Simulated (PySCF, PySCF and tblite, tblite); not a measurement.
# (E)-crotonaldehyde (C₄H₆O): conformers and averaged spectra, part 2 of 2

PySCF and tblite. Atoms count from 0. Earlier steps stand in the parts before.

### 6 Couplings, conformer 2: B3LYP/pcJ-1

Job settings and geometry (Å):

```
{"job": {"xc": "B3LYP", "basis": "pcJ-1", "kind": "j"}, "charge": 0, "multiplicity": 1}
C     -1.747676    -0.090160     0.181443
C     -0.337475     0.360273     0.118972
C      0.710475    -0.412226    -0.178641
C      2.067861     0.125229    -0.215781
O      2.375053     1.270020     0.010221
H     -2.151250     0.095671     1.176721
H     -1.839620    -1.148541    -0.049724
H     -2.350917     0.484044    -0.521664
H     -0.152606     1.405780     0.334505
H      0.591290    -1.462775    -0.402754
H      2.840291    -0.624645    -0.479261
```

The program printed:

```text
coarse grid: 9152 points
cycle   1  E = -231.0589476272  dE =  6.067e-01  |g| = 8.332e-01  |ddm| = 2.689e+00
cycle   2  E = -230.4996406967  dE =  5.593e-01  |g| = 1.850e+00  |ddm| = 3.136e+00
cycle   3  E = -231.1879781835  dE = -6.883e-01  |g| = 1.931e-01  |ddm| = 2.585e+00
cycle   4  E = -231.1957749275  dE = -7.797e-03  |g| = 8.318e-02  |ddm| = 2.313e-01
cycle   5  E = -231.1974041862  dE = -1.629e-03  |g| = 1.230e-02  |ddm| = 7.435e-02
cycle   6  E = -231.1974311937  dE = -2.701e-05  |g| = 5.392e-03  |ddm| = 1.088e-02
cycle   7  E = -231.1974375596  dE = -6.366e-06  |g| = 1.817e-03  |ddm| = 6.177e-03
final grid: 88272 points
cycle   8  E = -231.2471453947  dE = -1.055e-04  |g| = 7.388e-03  |ddm| = 1.645e-02
cycle   9  E = -231.2471194639  dE =  2.593e-05  |g| = 1.357e-02  |ddm| = 1.474e-02
cycle  10  E = -231.2471553078  dE = -3.584e-05  |g| = 2.274e-03  |ddm| = 1.168e-02
cycle  11  E = -231.2471562643  dE = -9.565e-07  |g| = 4.566e-04  |ddm| = 2.163e-03
cycle  12  E = -231.2471562967  dE = -3.240e-08  |g| = 2.286e-04  |ddm| = 4.146e-04
cycle  13  E = -231.2471563097  dE = -1.304e-08  |g| = 3.238e-05  |ddm| = 1.808e-04
cycle  14  E = -231.2471563100  dE = -2.511e-10  |g| = 1.018e-05  |ddm| = 4.397e-05
converged SCF energy = -231.2471563100

Indirect spin-spin couplings (Hz)
  i      j    bonds     total        FC       PSO       DSO        SD
  0 C    1 C    1     42.870    44.594    -1.893     0.169         -
  0 C    2 C    2      1.204     1.657    -0.408    -0.045         -
  0 C    3 C    3      5.978     5.806     0.237    -0.065         -
  0 C    4 O    4      0.230     0.310    -0.113     0.034         -
  0 C    5 H    1    132.485   130.626     1.279     0.579         -
  0 C    6 H    1    134.883   133.154     1.130     0.599         -
  0 C    7 H    1    132.528   130.670     1.279     0.579         -
  0 C    8 H    2      5.122     5.371     0.094    -0.343         -
  0 C    9 H    3      7.107     7.274    -0.110    -0.056         -
  0 C   10 H    4      1.134     1.098     0.337    -0.301         -
  1 C    2 C    1     74.510    84.136    -9.819     0.193         -
  1 C    3 C    2     -0.055    -0.979     0.939    -0.015         -
  1 C    4 O    3     -3.677    -2.167    -1.518     0.009         -
  1 C    5 H    2     -8.480    -8.379     0.091    -0.192         -
  1 C    6 H    2     -5.086    -4.569    -0.280    -0.237         -
  1 C    7 H    2     -8.464    -8.361     0.089    -0.192         -
  1 C    8 H    1    162.794   162.340    -0.370     0.824         -
  1 C    9 H    2      0.297     2.122    -1.360    -0.464         -
  1 C   10 H    3      4.532     4.467     0.570    -0.505         -
  2 C    3 C    1     57.279    59.694    -2.665     0.250         -
  2 C    4 O    2     -0.557    -0.784     0.179     0.048         -
  2 C    5 H    3      7.031     7.137     0.262    -0.368         -
  2 C    6 H    3      6.252     6.610    -0.401     0.044         -
  2 C    7 H    3      7.042     7.147     0.263    -0.368         -
  2 C    8 H    2     -0.268     1.631    -1.522    -0.378         -
  2 C    9 H    1    163.012   161.782     0.362     0.868         -
  2 C   10 H    2     25.746    26.207    -0.259    -0.203         -
  3 C    4 O    1     33.173    12.754    20.468    -0.048         -
  3 C    5 H    4     -2.176    -2.140     0.206    -0.242         -
  3 C    6 H    4     -0.201    -0.256     0.255    -0.199         -
  3 C    7 H    4     -2.164    -2.128     0.206    -0.242         -
  3 C    8 H    3      7.076     7.235    -0.179     0.019         -
  3 C    9 H    2      7.820     8.417    -0.417    -0.181         -
  3 C   10 H    1    171.984   171.912    -0.919     0.990         -
  4 O    5 H    5     -1.083    -1.114    -0.074     0.105         -
  4 O    6 H    5     -0.215    -0.201    -0.165     0.151         -
  4 O    7 H    5     -1.077    -1.108    -0.074     0.105         -
  4 O    8 H    4      0.182     0.499    -0.181    -0.136         -
  4 O    9 H    3     -1.780    -2.609     0.471     0.358         -
  4 O   10 H    2     -4.555    -8.029     3.059     0.416         -
  5 H    6 H    2    -13.017   -13.079     2.932    -2.871         -
  5 H    7 H    2    -23.158   -23.258     2.852    -2.752         -
  5 H    8 H    3      5.092     5.176     0.648    -0.733         -
  5 H    9 H    4     -3.126    -2.987     1.105    -1.243         -
  6 H    7 H    2    -12.984   -13.045     2.932    -2.871         -
  6 H    8 H    3     14.420    14.595     2.803    -2.977         -
  6 H    9 H    4     -0.481    -0.484    -1.401     1.404         -
  6 H   10 H    5      0.195     0.222     0.725    -0.753         -
  7 H    8 H    3      5.119     5.203     0.644    -0.728         -
  7 H    9 H    4     -3.114    -2.976     1.109    -1.248         -
  8 H    9 H    3     15.687    16.232     2.724    -3.268         -
  8 H   10 H    4     -0.232    -0.094     1.815    -1.953         -
  9 H   10 H    3      1.522     1.582    -0.066     0.007         -
```

Wall time 13 s (1 thread of Arm Neoverse V1, shared host); peak memory 0.82 GiB.

Key values: HOMO -7.07 eV, LUMO -1.92 eV; dipole 3.28 D.

### 7 The ensemble: properties at PBE0/pcSseg-1 in chloroform

Job settings and geometry (Å):

```
{"job": {"study": "conf", "smiles": "C/C=C/C=O", "search": {"seed": 2409, "n_embed": 60, "ff_keep": 14, "window": 3.0, "nmax": 10, "temps": [150, 200, 250, 298.15, 400], "t_ref": 298.15, "order": 0.001}, "level": {"nmr": {"xc": "PBE0", "basis": "pcSseg-1", "solvent": "chloroform"}, "j": {"xc": "B3LYP", "basis": "pcJ-1"}}, "kind": "conf"}, "charge": 0, "multiplicity": 1}
C     -1.749710     0.108251     0.088914
C     -0.325999    -0.249189     0.303917
C      0.702870     0.265174    -0.370966
C      2.081254    -0.126644    -0.112564
O      3.047486     0.305217    -0.689771
H     -2.320486    -0.781632    -0.176471
H     -1.858284     0.849273    -0.698338
H     -2.176979     0.501504     1.011376
H     -0.137102    -0.986928     1.075265
H      0.553673     1.003361    -1.146925
H      2.188701    -0.885717     0.689599
```

The program printed:

```text
conformer  sym    E(xTB)   E(DFT)   G(298.15 K)  weight  dipole/D
    1     Cs      0.000    0.000    0.000   0.9407    5.027
    2     Cs      0.345    1.725    1.637   0.0593    3.930

mean shielding (ppm) by class
class atoms           150 K      200 K      250 K   298.15 K      400 K
  0 C  0            163.395    163.405    163.423    163.446      163.5
  1 C  1             18.111     18.214     18.401     18.638     19.202
  2 C  2             46.422     46.487     46.604     46.753     47.108
  3 C  3            -13.241    -13.194    -13.107    -12.998    -12.738
  4 O  4           -301.512   -301.234   -300.733   -300.098   -298.583
  5 H  5,6,7         29.383     29.384     29.386     29.388     29.392
  6 H  8             24.439     24.434     24.426     24.416     24.391
  7 H  9             25.336     25.334      25.33     25.325     25.312
  8 H  10            22.039     22.038     22.037     22.036     22.033
```

The search (ETKDG and KDG, MMFF94s, GFN2-xTB) embedded 60 structures, kept 2 distinct ones after the force field and 2 after xTB; 2 were carried on (window 3.0 kcal/mol at the search's own energies). Energies: PBE0/pcSseg-1 in chloroform with D3(BJ).

The conformers at 298 K:

```csv
no.,group,mirror pair,ΔE xTB,ΔE DFT,ΔG,weight (%),μ (D),C1–C2–C3–O4 (°),"A, B, C (GHz)"
1,Cs,no,0.00,0.00,0.00,94.1,5.03,-180,"33.24, 2.20, 2.09"
2,Cs,no,0.34,1.73,1.64,5.9,3.93,0,"19.41, 2.65, 2.36"
```

Energies in kcal/mol. ΔG holds xTB vibrations and rotation, symmetry numbers and mirror pairs.

Weights (%) by temperature:

```csv
no.,150 K,200 K,250 K,298 K,400 K
1,99.7,98.6,96.6,94.1,88.1
2,0.3,1.4,3.4,5.9,11.9
```

How the weights hang on the way they are made:

```csv
scheme,1,2,mean μ (D)
DFT free energy,94,6,4.96
"DFT energy, symmetry counted",95,5,4.97
DFT energy alone,95,5,4.97
"xTB energy, symmetry counted",64,36,4.63
xTB free energy,61,39,4.60
lowest conformer only,100,0,5.03
equal weights,50,50,4.48
```

Shifts against references run at the same level (1H TMS 31.70, 13C TMS 187.6, 17O H2O 342.2 ppm of shielding), by class of atoms, at 298 K:

```csv
atoms,environment,no. 1,no. 2,average
C3,aldehyde carbonyl carbon,200.8,196.5,200.6
C1,β carbon of a C=C–C=O unit,169.5,160.1,169.0
C2,α carbon of a C=C–C=O unit,141.2,135.3,140.8
C0,allylic methyl carbon,24.2,23.3,24.1
H10,hydrogen on an aldehyde carbonyl carbon,9.66,9.71,9.66
H8,hydrogen on a β carbon of a C=C–C=O unit,7.26,7.67,7.28
H9,hydrogen on an α carbon of a C=C–C=O unit,6.36,6.56,6.37
"H5, H6, H7",hydrogen on an allylic methyl carbon,2.32,2.24,2.31
O4,aldehyde oxygen,643.8,618.6,642.3
```

Couplings (Hz, B3LYP/pcJ-1; one pair named for each class), from conformers that hold 100 % of the weight:

```csv
pair,bonds,no. 1,no. 2,average
C3–H10,1,169.4,172.0,169.5
C2–H9,1,162.8,163.0,162.8
C1–H8,1,156.3,162.8,156.7
C0–H5,1,133.6,133.3,133.6
C1–C2,1,75.6,74.5,75.5
C2–C3,1,59.1,57.3,59.0
C0–C1,1,43.4,42.9,43.4
C3–O4,1,32.2,33.2,32.3
C2–H10,2,29.0,25.8,28.8
H5–H6,2,-16.3,-16.4,-16.3
C1–H5,2,-7.1,-7.3,-7.1
C0–H8,2,4.6,5.1,4.6
O4–H10,2,-4.0,-4.6,-4.0
C2–O4,2,-2.5,-0.6,-2.4
C3–H9,2,1.9,7.8,2.3
C1–H9,2,1.4,0.3,1.4
H8–H9,3,16.0,15.7,16.0
C3–H8,3,9.6,7.1,9.4
H5–H8,3,7.8,8.2,7.8
H9–H10,3,8.0,1.5,7.6
C0–H9,3,7.5,7.1,7.4
C2–H5,3,6.5,6.8,6.6
C1–O4,3,-1.8,-3.7,-1.9
C1–H10,3,1.6,4.5,1.8
H5–H9,4,-2.1,-2.2,-2.1
C3–H5,4,-1.6,-1.5,-1.6
```

Effective distances for nuclear Overhauser effects, ⟨r⁻⁶⟩^(−1/6) over all pairs of two classes (Å): H8···H10 2.38; H5···H8 2.64; H5···H9 2.85; H9···H10 3.00; H8···H9 3.06.

### 8 Summary of results

This closing draws on all 2 parts.

```
                                         quantity                                                value
                                       conformers  2; the first in weight is no. 1 (Cs), 94 % at 298 K
                          root-mean-square dipole                                               4.97 D
averaged 13C shifts (PBE0/pcSseg-1 in chloroform)                        200.6, 169.0, 140.8, 24.1 ppm
 averaged 1H shifts (PBE0/pcSseg-1 in chloroform)                           9.66, 7.28, 6.37, 2.31 ppm
```

At 298 K conformer 1 holds 94 % of the ensemble (100 % at 150 K, 88 % at 400 K). Among conformers over 5 %, C1 differs by 9.4 ppm, while the average moves by 1.1 ppm from 150 to 400 K. Among vicinal couplings, H9–H10 differs most between the conformers listed (8.0 for no. 1, 1.5 for no. 2; average 7.6 Hz).
